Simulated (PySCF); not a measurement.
**[OF2]+ (SMILES F[O+]F) at 6 levels**

We compute a comparison of 6 runs (UHF/3-21G, UB3LYP/6-31G*, U-r2SCAN/cc-pVTZ, UCAM-B3LYP/cc-pVTZ, UM06-2X/cc-pVTZ, UPBE0/cc-pVTZ) of [OF2]+. The job is set up through a Python script.

Program for the calculation: PySCF 2.14.0.

2 further runs of the same task are left out: 2 set aside as unsound or not needed.

## 1. Starting point

[OF2]+: 3 atoms, total charge +1, spin state doublet. As SMILES, `F[O+]F`. Geometry: relaxed at PBE0-D4/def2-TZVP.

Bond lengths: F1–O2 1.297 Å, O2–F3 1.297 Å. Angles: F1–O2–F3 108.0°.

## 2. A single-point energy at UHF/3-21G (run 1)

File input.py:

```python
from pyscf import gto, scf

molecule = gto.M(
    atom='''
F    0.920200  -0.309010   0.473410
O    0.000640   0.505210   0.055670
F   -0.920840  -0.196190  -0.529090
''',
    charge=1,
    max_memory=1860,
    verbose=4,
    spin=1,
    basis='3-21g',
)

mf = scf.UHF(molecule)
mf.conv_tol = 1e-10
mf.kernel()
if not mf.converged:
    mf = mf.newton().run(mf.mo_coeff, mf.mo_occ)

energy = mf.e_tot
print('E(%s) = %.9f' % ('HF', energy))
```

Run with:

```console
$ OMP_NUM_THREADS=1 python input.py
```

Output:

```text
PySCF version 2.14.0

[INPUT] num. atoms = 3
[INPUT] num. electrons = 25
[INPUT] charge = 1
[INPUT] spin (= nelec alpha-beta = 2S) = 1
[INPUT] symmetry False subgroup None
[INPUT] Mole.unit = angstrom
[INPUT] Symbol           X                Y                Z      unit          X                Y                Z       unit  Magmom
[INPUT]  1 F      0.920200000000  -0.309010000000   0.473410000000 AA    1.738925979825  -0.583944269752   0.894615244630 Bohr   0.0
[INPUT]  2 O      0.000640000000   0.505210000000   0.055670000000 AA    0.001209424720   0.954708535392   0.105201053355 Bohr   0.0
[INPUT]  3 F     -0.920840000000  -0.196190000000  -0.529090000000 AA   -1.740135404544  -0.370745368378  -0.999835195246 Bohr   0.0

[... 96 lines left out ...]
converged SCF energy = -271.505450081071  <S^2> = 0.80819832  2S+1 = 2.0573753
E(HF) = -271.505450081
```

It took 0.61 s on 1 thread of Arm Neoverse V2, shared host; peak memory 0.099 GiB.

## 3. The energy at UB3LYP/6-31G(d) (spherical functions) (run 2)

File calc.py:

```python
# oxygen(1+), difluoro-
from pyscf import gto, dft

mol = gto.Mole()
mol.atom = '''
F      0.920200    -0.309010     0.473410
O      0.000640     0.505210     0.055670
F     -0.920840    -0.196190    -0.529090
'''
mol.spin = 1
mol.charge = 1
mol.verbose = 3
mol.max_memory = 1860
mol.basis = '6-31g*'
mol.build()

mf = dft.UKS(mol, xc='b3lyp')
mf.conv_tol = 1e-10
mf.grids.level = 5
mf.kernel()
if not mf.converged:
    mf = mf.newton().run(mf.mo_coeff, mf.mo_occ)

etot = mf.e_tot
print(f'total energy: {etot:.8f} hartree')
```

Run with:

```console
$ OMP_NUM_THREADS=1 python calc.py
```

Output:

```text
WARN: HOMO -0.288350889725559 >= LUMO -0.288350889725558

converged SCF energy = -274.174849895279  <S^2> = 0.75265649  2S+1 = 2.0026547
total energy: -274.17484990 hartree
```

Wall time 6.9 s (1 thread of Arm Neoverse V2, shared host); peak memory 0.26 GiB.

Runs 3 to 5 aren't shown in full; the table further down has their settings and results.

## 4. A single-point energy at UPBE0/cc-pVTZ (run 6)

File input.py:

```python
from pyscf import gto, dft

mol = gto.Mole()
mol.atom = [
    ('F', (0.920200, -0.309010, 0.473410)),
    ('O', (0.000640, 0.505210, 0.055670)),
    ('F', (-0.920840, -0.196190, -0.529090)),
]
mol.charge = 1
mol.verbose = 3
mol.max_memory = 1860
mol.spin = 1
mol.basis = 'cc-pvtz'
mol.build()

mf = dft.UKS(mol)
mf.xc = 'pbe0'
mf.grids.level = 5
mf.conv_tol = 1e-10
mf.kernel()
if not mf.converged:
    mf = mf.newton().run(mf.mo_coeff, mf.mo_occ)

etot = mf.e_tot
print('E(%s) = %.9f' % ('PBE0', etot))
```

Run with:

```console
$ OMP_NUM_THREADS=1 python input.py
```

Output:

```text
WARN: HOMO -0.285318967036963 >= LUMO -0.285318967036961

converged SCF energy = -274.031960813527  <S^2> = 0.75355542  2S+1 = 2.0035523
E(PBE0) = -274.031960814
```

Wall time 17 s (1 thread of Arm Neoverse V2, shared host); peak memory 0.44 GiB.

## 5. Overview of the runs

| run | level | integration grid | energy (Eh) | HOMO energy (eV) | LUMO energy (eV) | ⟨S²⟩ | wall time |
| --- | --- | --- | --- | --- | --- | --- | --- |
| 1 | UHF/3-21G | – | -271.505450 | -28.47 | -10.39 | 0.808 | 0.61 s |
| 2 | UB3LYP/6-31G* (spherical functions) | 5 | -274.174850 | -20.96 | -16.35 | 0.753 | 6.9 s |
| 3 | U-r2SCAN/cc-pVTZ | 5 | -274.194122 | -19.62 | -17.03 | 0.753 | 37 s |
| 4 | UCAM-B3LYP/cc-pVTZ | 5 | -274.221530 | -23.09 | -14.78 | 0.753 | 22 s |
| 5 | UM06-2X/cc-pVTZ | 5 | -274.180482 | -23.83 | -14.92 | 0.755 | 41 s |
| 6 | UPBE0/cc-pVTZ | 5 | -274.031961 | -21.47 | -15.98 | 0.754 | 17 s |

## 6. Summary of results

```
                                 quantity          value
                      run 6: total energy  -274.03196 Eh
run 6: HOMO energy (highest over α and β)      -21.47 eV
 run 6: LUMO energy (lowest over α and β)      -15.98 eV
                              run 6: ⟨S²⟩          0.754
```

**Reading.** Totals of different functionals can't be ranked against each other. All runs together took 2.1 min, the longest 41 s.
